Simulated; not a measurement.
Results of LDA (PAW) for rock-salt YN.

Run with plane-wave cutoff 520 eV, 24×24×24 k mesh, perturbation theory, scalar-relativistic PAW data made under PBE.

The cell has the measured lattice: a = 4.8770 Å, b = 4.8770 Å, c = 4.8770 Å, α = 90.00°, β = 90.00°, γ = 90.00°.

Task: Give the computed zone-centre TO phonon frequency.

Result: 
* **zone-centre TO phonon frequency**: 156 cm⁻¹

Note: the cell isn't this level's own, so it is under some stress, which shifts stiffness and frequencies.

Cost on a shared machine: around 19 core-minutes (rough).
